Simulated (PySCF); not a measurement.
Match the calculated data to a structure.

All candidates are C3H4O2.

| technique | computed result |
| --- | --- |
| Rotational structure | rotational constants A, B, C: 11.194, 4.273, 3.093 GHz [PBE0-D3(BJ)/def2-SVP] |
| Polarisability | 45.8 au [B3LYP/def2-SVPD] |
| Dipole | 1.62 D [B3LYP/def2-SVPD] |
| Valence photoelectron | vertical ionisation energy: 10.73 eV [ΔSCF B3LYP/def2-SVPD] |
| UV, strongest line | among the 10 lowest singlet transitions: S2 at 6.23 eV (199 nm, f = 0.232) [TDDFT B3LYP/def2-SVPD] |
| UV, first state | lowest singlet excitation: 4.77 eV (260 nm, f = 0.000) [TDDFT B3LYP/def2-SVPD] |
| XPS | C1s 291.2, C1s 291.3, C1s 294.9, O1s 537.7, O1s 540.1 eV [ΔSCF SCAN, pcX-2 on the ionised atom, pcseg-1 elsewhere, spin-free X2C] |
| Triplet | lowest triplet excitation (Tamm–Dancoff): 3.84 eV [TDA B3LYP/def2-SVPD] |

Electronic properties: PySCF, gas phase, density fitting. Levels stand in brackets. The structure is a single PBE0-D3(BJ)/def2-SVP conformer in the gas phase; no vibrational or solvent corrections.

Task: Which candidate is it?
A. `C=COC=O`
B. `C=CC(=O)O`
C. `O=C1COC1`

Result: B. It is `C=CC(=O)O`. Numbering: `[CH2:1]=[CH:2][C:3](=[O:4])[OH:5]`. Its formula, C3H4O2, gives 2 degrees of unsaturation: 0 rings and 2 π bonds in the structure found. The core levels belong to: C1s 291.2 eV, terminal =CH2 carbon [C1]; C1s 291.3 eV, alkene CH carbon [C2]; C1s 294.9 eV, carboxylic acid carbon [C3]; O1s 537.7 eV, acid carbonyl oxygen [O4]; O1s 540.1 eV, acid hydroxyl oxygen [O5]. S1 is mainly HOMO→LUMO (weight 0.98); the largest Löwdin shares of the orbital it empties are 0.69 on the acid carbonyl oxygen, 0.11 on the acid hydroxyl oxygen, 0.09 on the carboxylic acid carbon and 0.07 on the alkene CH carbon, of the orbital it fills 0.31 on the terminal =CH2 carbon, 0.21 on the alkene CH carbon, 0.18 on the carboxylic acid carbon and 0.13 on the acid carbonyl oxygen. The optimised geometry has point group Cs and is an asymmetric top.

The others, at the same levels:
- `C=COC=O` fails: its computed lowest singlet excitation is 5.65 eV (220 nm, f = 0.002) (against 4.77 eV), vertical ionisation energy is 9.94 eV (against 10.73 eV) and lowest triplet excitation (Tamm–Dancoff) is 4.11 eV (against 3.84 eV).
- `O=C1COC1` fails: its computed core binding energies are C1s 292.7 (×2), C1s 294.0, O1s 538.6, O1s 538.9 eV, rotational constant A is 12.348 GHz (against 11.194 GHz) and smallest rotational constant is 3.727 GHz (against 3.093 GHz).

Each candidate is one conformer, not necessarily the lowest. Dipoles, sizes and rotational constants follow the conformer. The torsions of the flexible species, by atom-mapped SMILES:
- `[CH2:1]=[CH:2][C:3](=[O:4])[OH:5]`: C1–C2–C3–O4 0°, H–O5–C3–C2 180°
- `[CH2:1]=[CH:2][O:3][CH:4]=[O:5]`: C1–C2–O3–C4 -179°, C2–O3–C4–O5 -1°

Run times: 6 timed runs behind this (inputs of 9 atoms) needed 18 to 50 s of wall time each (median 24 s), on one thread of Arm Neoverse V1 (where recorded). Among them: PBE0-D3(BJ)/def2-SVP geometry optimisation (2 runs), 18 to 23 s each; TDDFT B3LYP/def2-SVPD (2 runs), 32 to 50 s each. This isn't a like-for-like benchmark. Some hosts were shared with other jobs.
